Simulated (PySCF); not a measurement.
Molecule: SMILES CC(C)[N+](=O)[O-], C$_{3}$H$_{7}$NO$_{2}$.

Mapped SMILES: `[CH3:1][CH:2]([CH3:3])[N+:4](=[O:5])[O-:6]`. Hydrogens are named by the atom that carries them.

Geometry PBE0-D3(BJ)/def2-SVP throughout; GIAO in PySCF 2.14, gas phase, one conformer, non-relativistic; equivalent atoms averaged; functional PBE0.

Question: How do the shifts δ (against TMS, NH3, H2O at the same level) depend on the basis set? (ppm; last column core-seconds on 1 thread of an Arm Neoverse V1, shared host)

Answer: 
| basis set | functions | C2 | C1/C3 | N4 | O5/O6 | H(C2) | H(C1)/H(C3) | core-s |
| --- | --- | --- | --- | --- | --- | --- | --- | --- |
| STO-3G | 37 | 62.5 | 22.9 | 198.1 | 591.0 | 3.74 | 1.38 | 3.1 |
| 6-31G | 68 | 79.1 | 22.1 | 403.2 | 649.3 | 4.50 | 1.66 | 5.9 |
| 6-31G* | 98 | 74.9 | 20.6 | 381.8 | 582.7 | 4.27 | 1.38 | 8 |
| def2-SVP | 119 | 76.7 | 20.5 | 401.7 | 617.8 | 4.03 | 1.27 | 9.7 |
| 6-311+G(2d,p) | 204 | 80.4 | 21.6 | 419.9 | 630.0 | 4.57 | 1.37 | 21 |
| def2-TZVP | 228 | 81.5 | 22.2 | 428.2 | 639.0 | 4.52 | 1.37 | 26 |

Question: Which nucleus moves most, in ppm?

Answer: N4 (nitrogen bonded to C, 2 O): from 198.1 ppm with STO-3G to 428.2 ppm with def2-TZVP. The smallest spread is 0.39 ppm, at H(C1)/H(C3). Proton shifts span only some 12 ppm, so a few tenths of a ppm matter as much there as several ppm in carbon.

Question: Taking the largest basis, def2-TZVP (228 functions), as the yardstick, rank the others by their worst heavy-atom deviation.

Answer: 6-311+G(2d,p) 9.0 ppm (204 functions), 6-31G 25.1 ppm (68 functions), def2-SVP 26.5 ppm (119 functions), 6-31G* 56.3 ppm (98 functions), STO-3G 230.1 ppm (37 functions).

A small basis that lands close on one nucleus may do so by chance; judge by the trend and by all nuclei.
